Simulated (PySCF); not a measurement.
**C4H6F2 (SMILES FC1(F)CCC1): levels of theory compared**

Aim: a comparison of 6 runs (HF/3-21G, HF/def2-SVP, B3LYP/6-31G, PBE0/def2-SVP, SVWN5/pcseg-1, PBE0/6-311G**) of C4H6F2. The job is set up through a Python script.

The results are computed with PySCF 2.14.0.

### Step 1. The system as given

The species is C4H6F2 (12 atoms), meant as a singlet with charge 0. As SMILES, `FC1(F)CCC1`. Geometry: relaxed at PBE0-D4/def2-TZVP.

Bond lengths: F1–C2 1.352 Å, C2–F3 1.360 Å, C2–C4 1.524 Å, C4–C5 1.547 Å, C2–C6 1.524 Å, C5–C6 1.547 Å, C4–H7 1.089 Å, C4–H8 1.090 Å, C5–H9 1.089 Å, C5–H10 1.090 Å, C6–H11 1.089 Å, C6–H12 1.090 Å. Some angles: F1–C2–F3 106.5°, F1–C2–C4 117.3°, F1–C2–C6 117.3°, F3–C2–C4 112.2°, F3–C2–C6 112.2°, C4–C2–C6 91.1°, C2–C4–C5 87.6°, C4–C5–C6 89.4°, C2–C6–C5 87.6°, C2–C4–H7 115.9°.

### Step 2. Energy and gradient at HF/3-21G (run 1)

mol.xyz

```xyz
12

F     -0.508900    -2.058900     0.627600
C      0.127000    -0.869700     0.528500
F      1.186100    -0.926600     1.380400
C      0.534400    -0.409600    -0.865900
C      0.040800     1.003000    -0.473400
C     -0.708400     0.388200     0.732300
H      1.584600    -0.541000    -1.122700
H     -0.096000    -0.878000    -1.622200
H     -0.568800     1.525700    -1.208400
H      0.858200     1.652600    -0.162000
H     -0.613800     0.870300     1.704400
H     -1.758200     0.189000     0.515400
```

run.py

```python
import pyscf.grad
from pyscf import gto, scf

mol = gto.Mole()
mol.atom = 'mol.xyz'
mol.charge = 0
mol.verbose = 3
mol.max_memory = 1860
mol.basis = '3-21g'
mol.build()

calc0 = scf.RHF(mol)
calc0.conv_tol = 1e-10
calc0.kernel()
if not calc0.converged:
    calc0 = calc0.newton().run(calc0.mo_coeff, calc0.mo_occ)

e_final = calc0.e_tot
print('Final energy', e_final)
grad = calc0.Gradients().kernel()
calc0.analyze()
```

Command:

```sh
$ OMP_NUM_THREADS=1 python run.py
```

The program printed:

```text
converged SCF energy = -351.889943128315
[... 15 lines left out ...]
MO #6   energy= -11.185635535158   occ= 2
[... 11 lines left out ...]
MO #18  energy= -0.628627505932503 occ= 2
[... 11 lines left out ...]
MO #30  energy= 0.351952849282718  occ= 0
[... 11 lines left out ...]
MO #42  energy= 1.0212827362312    occ= 0
[... 11 lines left out ...]
MO #54  energy= 1.6909670342549    occ= 0
[... 11 lines left out ...]
MO #66  energy= 4.39880186912905   occ= 0
[... 13 lines left out ...]
Dipole moment(X, Y, Z, Debye): -0.67952,  2.13095, -1.59183
```

Wall time 6.3 s (1 thread of Intel Xeon at 2.70GHz, shared host); peak memory 0.14 GiB.

### Step 3. Energy and forces at HF/def2-SVP (run 2)

run.py

```python
import pyscf.grad
from pyscf import gto, scf

mol = gto.M(
    atom='''
F       -0.508900      -2.058900       0.627600
C        0.127000      -0.869700       0.528500
F        1.186100      -0.926600       1.380400
C        0.534400      -0.409600      -0.865900
C        0.040800       1.003000      -0.473400
C       -0.708400       0.388200       0.732300
H        1.584600      -0.541000      -1.122700
H       -0.096000      -0.878000      -1.622200
H       -0.568800       1.525700      -1.208400
H        0.858200       1.652600      -0.162000
H       -0.613800       0.870300       1.704400
H       -1.758200       0.189000       0.515400
''',
    basis='def2-svp',
    verbose=4,
    max_memory=1860,
)

mf = scf.RHF(mol)
mf.conv_tol = 1e-10
mf.kernel()
if not mf.converged:
    mf = mf.newton().run(mf.mo_coeff, mf.mo_occ)

e_tot = mf.e_tot
print(f'total energy: {e_tot:.8f} hartree')
grad = mf.Gradients().kernel()
mf.analyze()
```

Command:

```sh
$ OMP_NUM_THREADS=1 python run.py
```

The program printed:

```text
PySCF version 2.14.0

[... 98 lines left out ...]
MO #9   energy= -1.15130535685645  occ= 2
[... 20 lines left out ...]
MO #30  energy= 0.286559577724756  occ= 0
[... 20 lines left out ...]
MO #51  energy= 0.911125805609854  occ= 0
[... 20 lines left out ...]
MO #72  energy= 1.97935689832642   occ= 0
[... 20 lines left out ...]
MO #93  energy= 2.72487755846754   occ= 0
[... 20 lines left out ...]
MO #114 energy= 4.31785916546104   occ= 0
[... 129 lines left out ...]
Dipole moment(X, Y, Z, Debye): -0.66487,  2.08166, -1.55590
```

Run time: 23 s. Hardware: 1 thread of Intel Xeon at 2.70GHz, shared host; peak memory 0.28 GiB.

Runs 3 to 5 aren't shown in full; the table further down has their settings and results.

### Step 4. Energy and forces at PBE0/6-311G(d,p) (run 6)

run.py

```python
from pyscf import gto, dft

molecule = gto.M(
    atom='''
F   -0.508900  -2.058900   0.627600
C    0.127000  -0.869700   0.528500
F    1.186100  -0.926600   1.380400
C    0.534400  -0.409600  -0.865900
C    0.040800   1.003000  -0.473400
C   -0.708400   0.388200   0.732300
H    1.584600  -0.541000  -1.122700
H   -0.096000  -0.878000  -1.622200
H   -0.568800   1.525700  -1.208400
H    0.858200   1.652600  -0.162000
H   -0.613800   0.870300   1.704400
H   -1.758200   0.189000   0.515400
''',
    verbose=4,
    basis='6-311g**',
    max_memory=1860,
)

myscf = dft.RKS(molecule, xc='pbe0')
myscf.conv_tol = 1e-10
myscf.grids.level = 5
myscf.kernel()
if not myscf.converged:
    myscf = myscf.newton().run(myscf.mo_coeff, myscf.mo_occ)

e_final = myscf.e_tot
print('E = %.10f Eh' % e_final)
grad = myscf.nuc_grad_method().kernel()
myscf.analyze()
```

Command:

```sh
$ OMP_NUM_THREADS=1 python run.py
```

The program printed:

```text
PySCF version 2.14.0

[... 115 lines left out ...]
MO #14  energy= -0.540575178964776 occ= 2
[... 25 lines left out ...]
MO #40  energy= 0.416472017371391  occ= 0
[... 25 lines left out ...]
MO #66  energy= 1.2296475651806    occ= 0
[... 25 lines left out ...]
MO #92  energy= 2.09744425173907   occ= 0
[... 25 lines left out ...]
MO #118 energy= 3.74695850254586   occ= 0
[... 25 lines left out ...]
MO #144 energy= 66.951065652691    occ= 0
[... 159 lines left out ...]
Dipole moment(X, Y, Z, Debye): -0.57239,  1.79252, -1.33967
```

Wall time 2.1 min (1 thread of Intel Xeon at 2.70GHz, shared host); peak memory 1.7 GiB.

### Step 5. All runs side by side

| run | level | integration grid | energy (Eh) | dipole moment (D) | HOMO energy (eV) | LUMO energy (eV) | wall time |
| --- | --- | --- | --- | --- | --- | --- | --- |
| 1 | HF/3-21G | – | -351.889943 | 2.75 | -12.54 | 6.43 | 6.3 s |
| 2 | HF/def2-SVP | – | -353.547756 | 2.68 | -12.76 | 4.73 | 23 s |
| 3 | B3LYP/6-31G | 5 | -355.608994 | 2.57 | -8.51 | 1.99 | 46 s |
| 4 | PBE0/def2-SVP | 5 | -355.063646 | 2.26 | -8.80 | 1.73 | 72 s |
| 5 | SVWN5/pcseg-1 | 5 | -352.925759 | 2.25 | -7.46 | 0.36 | 50 s |
| 6 | PBE0/6-311G** | 5 | -355.422433 | 2.31 | -8.79 | 1.39 | 2.1 min |

### Step 6. Results

| quantity | value |
| --- | --- |
| run 6: total energy | -355.42243 Eh |
| run 6: dipole moment | 2.31 D |
| run 6: HOMO energy | -8.79 eV |
| run 6: LUMO energy | 1.39 eV |
| run 6: HOMO–LUMO gap | 10.19 eV |
| run 6: largest force on an atom | 0.115 eV/Å |

**Reading.** The dipole moment (its size) runs from 2.25 D (SVWN5/pcseg-1) to 2.75 D (HF/3-21G). The two ends differ in method and basis. The HOMO–LUMO gap runs from 7.83 eV (SVWN5/pcseg-1) to 18.98 eV (HF/3-21G). Totals of different functionals can't be ranked against each other. All runs together took 5.3 min, the longest 2.1 min.
